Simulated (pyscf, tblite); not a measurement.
# Routes from Cl–C:–Cl (SMILES Cl[C]Cl) [singlet] + HF (SMILES F)

Candidate steps break at most two bonds and form at most two. Each was searched with GFN2-xTB (tblite) first. Optimised with ωB97X-D3(BJ)/def2-SVP in PySCF. Correlated levels are frozen-core, on RHF or UHF. ΔMP2 is the change of the MP2 total energy from the triple- to the quadruple-zeta basis. Energies: CCSD(T)/def2-TZVPP + ΔMP2(QZVPP), kJ/mol, from the separated reactants, singlet surface; ΔG‡ with ideal gas, 1 atm, RRHO with modes under 100 cm⁻¹ raised to 100, one conformer, R ln 2 for chiral ones without a mode under 150 cm⁻¹.

| products | type | ΔE‡ | ΔE | ΔG‡ 298 K | ΔG‡ 900 K | ν‡ (cm⁻¹) |
|---|---|---|---|---|---|---|
| F–CH(Cl)–Cl | insertion | 52.3 | -253.2 | 90.0 | 172.9 | 1217i |
| HCl + F–C:–Cl [singlet] | four-centre exchange | 145.2 | -15.9 | 175.5 | 255.6 | 1013i |

Row 1: On the reactant side the descent ends in a bound adduct, 39.7 kJ/mol under the separated species and 71.9 kJ/mol under the saddle at ωB97X-D3(BJ)/def2-TZVP. Row 2: On the reactant side the descent ends in a bound adduct (not fully relaxed), 38.9 kJ/mol under the separated species and 171.8 kJ/mol under the saddle at ωB97X-D3(BJ)/def2-TZVP. 

Candidates for which no direct saddle was found, with how the search ended (this doesn't prove that none exists):
- F–Cl + :HC–Cl: search ended on a saddle between other species

Plain bond fissions and candidates not yet searched are not listed, and one of them may be faster. Each barrier is that of the saddle found; lower ones may exist. The CCSD(T) − MP2 part came from the unnamed code, without density fitting, on the same reference.
